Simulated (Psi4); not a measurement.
# One shape, several levels: triplet C4H6

Aim: a comparison of 4 runs (U-revPBE/def2-SVP, UBLYP/def2-SVP, USVWN5/def2-SVP, UTPSS/def2-SVP) of triplet C4H6. 

The results are computed with Psi4 1.11.

1 further run of the same task is left out (set aside as unsound or not needed).

## 1. Starting point

C4H6: 10 atoms, total charge 0, spin state triplet. SMILES of the parent species: `C1=CCC1`. The shape is that of a PBE0-D4/def2-TZVP optimisation. That shape belongs to the parent species and isn't relaxed for this state.

Bond lengths: C1–C2 1.334 Å, C2–C3 1.508 Å, C1–C4 1.508 Å, C3–C4 1.558 Å, C1–H5 1.084 Å, C2–H6 1.084 Å, C3–H7 1.093 Å, C3–H8 1.094 Å, C4–H9 1.093 Å, C4–H10 1.094 Å. Some angles: C1–C2–C3 94.3°, C2–C1–C4 94.3°, C2–C3–C4 85.7°, C1–C4–C3 85.7°, C1–C2–H6 133.5°, C3–C2–H6 132.2°, C2–C1–H5 133.5°, C4–C1–H5 132.2°, C2–C3–H7 115.8°, C2–C3–H8 115.8°.

## 2. The energy at U-revPBE/def2-SVP (run 1)

File calc.py:

```python
import psi4

psi4.set_memory('1600 MB')
psi4.set_num_threads(1)
psi4.set_output_file('psi4.out', False)

mol = psi4.geometry("""
0 3
C     -0.330000     1.010500    -0.386400
C     -1.095000     0.121800     0.249600
C      0.015700    -0.884200     0.415100
C      0.909300     0.154000    -0.327900
H     -0.516400     1.994800    -0.800900
H     -2.137500     0.111500     0.547000
H     -0.118800    -1.833400    -0.110700
H      0.317500    -1.095900     1.444600
H      1.737300     0.553600     0.264000
H      1.301000    -0.184000    -1.291300
symmetry c1
""")

options = {'basis': 'def2-SVP', 'reference': 'uks', 'puream': True, 'e_convergence': 1e-09, 'd_convergence': 1e-08, 'scf_type': 'pk', 'dft_radial_points': 99, 'dft_spherical_points': 590, 'maxiter': 100}
psi4.set_options(options)

e_tot, wfn = psi4.energy('revpbe', return_wfn=True)
psi4.oeprop(wfn, 'LOWDIN_CHARGES', 'QUADRUPOLE', 'DIPOLE', title='REVPBE')
print('E =', round(e_tot, 9))
```

On the command line:

```console
$ python calc.py
```

psi4.out:

```text
[...]
  Running in c1 symmetry.
[...]
  Nuclear repulsion =  113.694935757934644
[...]
  Multiplicity = 3
[...]
  Nalpha       = 16
  Nbeta        = 14
[...]
    Number of basis functions: 86
[...]
   @UKS iter   1:  -155.21611597461794    3.09595e-01   9.90684e-03 DIIS/ADIIS
[...]
   @UKS iter  13:  -155.65538394020936   -6.53699e-13   2.18126e-09 DIIS
[...]
   @S^2 Observed:                2.006860244E+00
[...]
    Orbital Energies [Eh]
    ---------------------
    Alpha Occupied:
       1A     -9.909069     2A     -9.908970     3A     -9.898268
       4A     -9.897764     5A     -0.798791     6A     -0.600123
       7A     -0.578642     8A     -0.457333     9A     -0.452273
      10A     -0.422387    11A     -0.346527    12A     -0.323208
      13A     -0.292308    14A     -0.279553    15A     -0.261017
      16A     -0.055304
    Alpha Virtual:
      17A      0.052092    18A      0.079592    19A      0.083834
      20A      0.087590    21A      0.111454    22A      0.137857
      23A      0.156474    24A      0.156687    25A      0.259394
[...]
  @UKS Final Energy:  -155.65538394020936
   => Energetics <=
    Nuclear Repulsion Energy =            113.6949357579346440
    One-Electron Energy =                -432.9364858267711611
    Two-Electron Energy =                 187.5078056541047715
    DFT Exchange-Correlation Energy =     -23.9216395254775804
    Empirical Dispersion Energy =           0.0000000000000000
    VV10 Nonlocal Energy =                  0.0000000000000000
    Total Energy =                       -155.6553839402093615
[...]
 Multipole Moments:
 ------------------------------------------------------------------------------------
     Multipole            Electronic (a.u.)      Nuclear  (a.u.)        Total (a.u.)
 ------------------------------------------------------------------------------------
 L = 1.  Multiply by 2.5417464519 to convert [e a0] to [Debye]
 Dipole X            :         -0.9653520            1.1099155            0.1445635
 Dipole Y            :          0.7650855           -0.8796648           -0.1145793
 Dipole Z            :         -0.0920350            0.1058212            0.0137862
 Magnitude           :                                                    0.1849786
 L = 2.  Multiply by 1.3450342976 to convert [e a0^2] to [Debye ang]
 Quadrupole XX       :        -98.1867082           79.5921806          -18.5945276
 Quadrupole XY       :          8.8726565           -9.1833122           -0.3106558
[...]
```

On the terminal:

```text
E = -155.65538394
```

Wall time 43 s (1 thread of Intel Xeon Platinum 8375C at 2.90GHz (Ice Lake), shared host); peak memory 0.98 GiB.

## 3. Energy and gradient at UBLYP/def2-SVP (run 2)

File run.py:

```python
import numpy as np
from ase.calculators.psi4 import Psi4
from ase import Atoms

atoms = Atoms(['C', 'C', 'C', 'C', 'H', 'H', 'H', 'H', 'H', 'H'], positions=[
    [-0.330000, 1.010500, -0.386400],
    [-1.095000, 0.121800, 0.249600],
    [0.015700, -0.884200, 0.415100],
    [0.909300, 0.154000, -0.327900],
    [-0.516400, 1.994800, -0.800900],
    [-2.137500, 0.111500, 0.547000],
    [-0.118800, -1.833400, -0.110700],
    [0.317500, -1.095900, 1.444600],
    [1.737300, 0.553600, 0.264000],
    [1.301000, -0.184000, -1.291300],
])
calc = Psi4(atoms=atoms, method='blyp', basis='def2-SVP', memory='1600MB', num_threads=1, charge=0, multiplicity=3, label='calc', reference='uks')
calc.psi4.set_options({'puream': True, 'e_convergence': 1e-09, 'd_convergence': 1e-08, 'scf_type': 'pk', 'dft_radial_points': 99, 'dft_spherical_points': 590, 'maxiter': 100})
atoms.calc = calc

forces = atoms.get_forces()
print(f'energy: {atoms.get_potential_energy():.6f} eV')
print('forces / eV A^-1')
print(np.round(forces, 5))
```

On the command line:

```console
$ python run.py
```

calc.dat (excerpt; [...] marks lines left out):

```text
[...]
  Running in c1 symmetry.
[...]
  Nuclear repulsion =  113.694935757934644
[...]
  Multiplicity = 3
[...]
  Nalpha       = 16
  Nbeta        = 14
[...]
    Number of basis functions: 86
[...]
   @UKS iter   1:  -155.09617977569596    3.64285e-01   1.05823e-02 ADIIS/DIIS
[...]
   @UKS iter  12:  -155.60166269566938   -3.24860e-11   9.46103e-09 DIIS
[...]
   @S^2 Observed:                2.005416377E+00
[...]
  @UKS Final Energy:  -155.60166269566938
   => Energetics <=
    Nuclear Repulsion Energy =            113.6949357579346440
    One-Electron Energy =                -432.9721672120840594
    Two-Electron Energy =                 187.5478582290326131
    DFT Exchange-Correlation Energy =     -23.8722894705526016
    Empirical Dispersion Energy =           0.0000000000000000
    VV10 Nonlocal Energy =                  0.0000000000000000
    Total Energy =                       -155.6016626956693756
[...]
 Multipole Moments:
 ------------------------------------------------------------------------------------
     Multipole            Electronic (a.u.)      Nuclear  (a.u.)        Total (a.u.)
 ------------------------------------------------------------------------------------
 L = 1.  Multiply by 2.5417464519 to convert [e a0] to [Debye]
 Dipole X            :         -0.9627265            1.1099155            0.1471890
 Dipole Y            :          0.7630045           -0.8796648           -0.1166603
 Dipole Z            :         -0.0917856            0.1058212            0.0140357
 Magnitude           :                                                    0.1883380
[...]
  -Total Gradient:
     Atom            X                  Y                   Z
    ------   -----------------  -----------------  -----------------
       1       -0.116662589177    -0.133525000526     0.096037560146
       2        0.114580095343     0.135173294301    -0.096232438669
       3        0.009014937874    -0.003574750911    -0.000895448568
       4        0.005312449602    -0.007795910248     0.002259118180
       5        0.000148254602    -0.008869436685     0.004165786333
       6        0.009117092851     0.001532897951    -0.003287448154
       7        0.001599785841     0.013671146924     0.004266954550
       8       -0.003200287541     0.005508662375    -0.012853855990
       9       -0.012371524337    -0.005117218642    -0.005281855470
      10       -0.007538137405     0.002996251988     0.011821636080
[...]
```

On the terminal:

```text
energy: -4234.136910 eV
forces / eV A^-1
[[ 5.99903  6.86613 -4.93845]
 [-5.89195 -6.95089  4.94847]
 [-0.46357  0.18382  0.04605]
 [-0.27318  0.40088 -0.11617]
 [-0.00762  0.45608 -0.21421]
 [-0.46882 -0.07882  0.16905]
 [-0.08226 -0.703   -0.21942]
 [ 0.16457 -0.28327  0.66097]
 [ 0.63617  0.26314  0.2716 ]
 [ 0.38763 -0.15407 -0.60789]]
```

Run time: 44 s. Hardware: 1 thread of Intel Xeon Platinum 8375C at 2.90GHz (Ice Lake), shared host; peak memory 0.99 GiB.

## 4. Energy and gradient at USVWN5/def2-SVP (run 3)

File c4h6.xyz:

```xyz
10
C4H6
C     -0.330000     1.010500    -0.386400
C     -1.095000     0.121800     0.249600
C      0.015700    -0.884200     0.415100
C      0.909300     0.154000    -0.327900
H     -0.516400     1.994800    -0.800900
H     -2.137500     0.111500     0.547000
H     -0.118800    -1.833400    -0.110700
H      0.317500    -1.095900     1.444600
H      1.737300     0.553600     0.264000
H      1.301000    -0.184000    -1.291300
```

File c4h6.py:

```python
import psi4

psi4.set_memory('1600 MB')
psi4.set_num_threads(1)
psi4.set_output_file('output.dat', False)

with open('c4h6.xyz') as f:
    atoms = ''.join(f.readlines()[2:])
mol = psi4.geometry('0 3\n' + atoms + 'symmetry c1\nno_reorient\nno_com')

psi4.set_options({
    'basis': 'def2-SVP',
    'reference': 'uks',
    'puream': True,
    'e_convergence': 1e-09,
    'd_convergence': 1e-08,
    'scf_type': 'pk',
    'dft_radial_points': 99,
    'dft_spherical_points': 590,
    'maxiter': 100,
})

E, wfn = psi4.gradient('scf', dft_functional={"name": "SVWN5", "x_functionals": {"LDA_X": {}}, "c_functionals": {"LDA_C_VWN": {}}}, return_wfn=True)
psi4.oeprop(wfn, 'MULLIKEN_CHARGES', 'QUADRUPOLE', 'DIPOLE', title='SCF')
print('gradient / Eh bohr^-1')
print(E.np.round(6))
print(f'energy = {wfn.energy():.10f} Eh')
```

On the command line:

```console
$ python c4h6.py
```

output.dat (excerpt; [...] marks lines left out):

```text
[...]
  Running in c1 symmetry.
[...]
  Nuclear repulsion =  113.694935757934658
[...]
  Multiplicity = 3
[...]
  Nalpha       = 16
  Nbeta        = 14
[...]
    Number of basis functions: 86
[...]
   @UKS iter   1:  -153.70283321588778    4.56866e-01   1.07614e-02 ADIIS/DIIS
[...]
   @UKS iter  12:  -154.21904084130321   -1.35003e-11   6.21240e-09 DIIS
[...]
   @S^2 Observed:                2.003938513E+00
[...]
  @UKS Final Energy:  -154.21904084130321
   => Energetics <=
    Nuclear Repulsion Energy =            113.6949357579346582
    One-Electron Energy =                -432.9343100915418177
    Two-Electron Energy =                 187.4415683314333307
    DFT Exchange-Correlation Energy =     -22.4212348391293901
    Empirical Dispersion Energy =           0.0000000000000000
    VV10 Nonlocal Energy =                  0.0000000000000000
    Total Energy =                       -154.2190408413032117
[...]
  -Total Gradient:
     Atom            X                  Y                   Z
    ------   -----------------  -----------------  -----------------
       1       -0.121339293835    -0.113786300264     0.087989614080
       2        0.093495566720     0.135850751366    -0.090639509635
       3        0.012571683157    -0.023853119564     0.007721229036
       4        0.026736628758    -0.007316935151    -0.003976548197
       5        0.000193552693    -0.010566518611     0.004957889053
       6        0.010862916667     0.001811015247    -0.003909177363
       7        0.001988828575     0.014785401939     0.005100947714
       8       -0.003443915661     0.005551841517    -0.014275304448
       9       -0.013266617472    -0.005829745634    -0.006163707856
      10       -0.007799308784     0.003353577224     0.013194571289
[...]
 Multipole Moments:
[...]
  Mulliken Charges: (a.u.)
   Center  Symbol    Alpha    Beta     Spin     Total
       1     C     3.55864  2.55515  1.00350 -0.11379
       2     C     3.55866  2.55513  1.00353 -0.11378
       3     C     2.99990  3.05453 -0.05463 -0.05442
       4     C     2.99989  3.05452 -0.05463 -0.05441
       5     H     0.47020  0.50884 -0.03864  0.02096
       6     H     0.47021  0.50884 -0.03864  0.02095
       7     H     0.48562  0.44077  0.04485  0.07361
       8     H     0.48563  0.44074  0.04488  0.07363
       9     H     0.48563  0.44075  0.04487  0.07362
      10     H     0.48563  0.44073  0.04490  0.07363
[...]
```

The script printed:

```text
gradient / Eh bohr^-1
[[-0.121339 -0.113786  0.08799 ]
 [ 0.093496  0.135851 -0.09064 ]
 [ 0.012572 -0.023853  0.007721]
 [ 0.026737 -0.007317 -0.003977]
 [ 0.000194 -0.010567  0.004958]
 [ 0.010863  0.001811 -0.003909]
 [ 0.001989  0.014785  0.005101]
 [-0.003444  0.005552 -0.014275]
 [-0.013267 -0.00583  -0.006164]
 [-0.007799  0.003354  0.013195]]
energy = -154.2190408413 Eh
```

Wall time 26 s (1 thread of Intel Xeon Platinum 8375C at 2.90GHz (Ice Lake), shared host); peak memory 0.66 GiB.

## 5. Energy and forces at UTPSS/def2-SVP (run 4)

File c4h6.inp:

```
memory 1.6 GB

molecule mol {
  0 3
  C     -0.330000     1.010500    -0.386400
  C     -1.095000     0.121800     0.249600
  C      0.015700    -0.884200     0.415100
  C      0.909300     0.154000    -0.327900
  H     -0.516400     1.994800    -0.800900
  H     -2.137500     0.111500     0.547000
  H     -0.118800    -1.833400    -0.110700
  H      0.317500    -1.095900     1.444600
  H      1.737300     0.553600     0.264000
  H      1.301000    -0.184000    -1.291300
  symmetry c1
  no_reorient
  no_com
}

set basis def2-SVP
set reference uks
set puream true
set e_convergence 1e-09
set d_convergence 1e-08
set scf_type pk
set dft_radial_points 99
set dft_spherical_points 590
set maxiter 100

e, wfn = gradient("tpss", return_wfn=True)
```

On the command line:

```console
$ psi4 c4h6.inp c4h6.out -n 1
```

c4h6.out (excerpt; [...] marks lines left out):

```text
[...]
  Running in c1 symmetry.
[...]
  Nuclear repulsion =  113.694935757934658
[...]
  Multiplicity = 3
[...]
  Nalpha       = 16
  Nbeta        = 14
[...]
    Number of basis functions: 86
[...]
   @UKS iter   1:  -155.32184464580328    2.52440e-01   9.64649e-03 ADIIS/DIIS
[...]
   @UKS iter  13:  -155.73537352213856   -4.09273e-12   4.41679e-09 DIIS
[...]
   @S^2 Observed:                2.009062579E+00
[...]
  @UKS Final Energy:  -155.73537352213856
   => Energetics <=
    Nuclear Repulsion Energy =            113.6949357579346582
    One-Electron Energy =                -432.9594029956410850
    Two-Electron Energy =                 187.5520864473463689
    DFT Exchange-Correlation Energy =     -24.0229927317785261
    Empirical Dispersion Energy =           0.0000000000000000
    VV10 Nonlocal Energy =                  0.0000000000000000
    Total Energy =                       -155.7353735221385591
[...]
 Multipole Moments:
 ------------------------------------------------------------------------------------
     Multipole            Electronic (a.u.)      Nuclear  (a.u.)        Total (a.u.)
 ------------------------------------------------------------------------------------
 L = 1.  Multiply by 2.5417464519 to convert [e a0] to [Debye]
 Dipole X            :          4.7003727           -4.5672791            0.1330937
 Dipole Y            :         -3.8078406            3.7023514           -0.1054892
 Dipole Z            :          0.4754877           -0.4627939            0.0126938
 Magnitude           :                                                    0.1703027
[...]
  -Total Gradient:
     Atom            X                  Y                   Z
    ------   -----------------  -----------------  -----------------
       1       -0.118882413791    -0.133757835110     0.096770700674
       2        0.114397644789     0.137310042327    -0.097194607129
       3        0.007644187673    -0.004850024359     0.000092442068
       4        0.006356553934    -0.006261968184     0.001240226083
       5       -0.000220556666    -0.006828492828     0.003301482224
       6        0.006959013544     0.001494732602    -0.002663939017
       7        0.001237026498     0.010363685096     0.003132780714
       8       -0.002355625958     0.004241547158    -0.009684287919
       9       -0.009381316603    -0.003891650060    -0.003897095106
      10       -0.005754984531     0.002180336493     0.008902249449
[...]
```

Wall time 2.5 min (1 thread of Intel Xeon Platinum 8375C at 2.90GHz (Ice Lake), shared host); peak memory 0.97 GiB.

## 6. All runs side by side

| run | level | task | energy (Eh) | dipole moment (D) | HOMO energy (eV) | ⟨S²⟩ | wall time |
| --- | --- | --- | --- | --- | --- | --- | --- |
| 1 | U-revPBE/def2-SVP | energy | -155.655384 | 0.47 | -1.50 | 2.007 | 43 s |
| 2 | UBLYP/def2-SVP | gradient | -155.601663 | 0.48 | -1.28 | 2.005 | 44 s |
| 3 | USVWN5/def2-SVP | gradient | -154.219041 | 0.61 | -1.39 | 2.004 | 26 s |
| 4 | UTPSS/def2-SVP | gradient | -155.735374 | 0.43 | -1.66 | 2.009 | 2.5 min |

## 7. Results

```
                                 quantity          value
                      run 4: total energy  -155.73537 Eh
                     run 4: dipole moment         0.43 D
run 4: HOMO energy (highest over α and β)       -1.66 eV
                              run 4: ⟨S²⟩          2.009
          run 4: largest force on an atom    10.461 eV/Å
```

**Reading.** The dipole moment (its size) runs from 0.43 D (UTPSS/def2-SVP) to 0.61 D (USVWN5/def2-SVP). Totals of different functionals can't be ranked against each other. All runs together took 4.4 min, the longest 2.5 min.
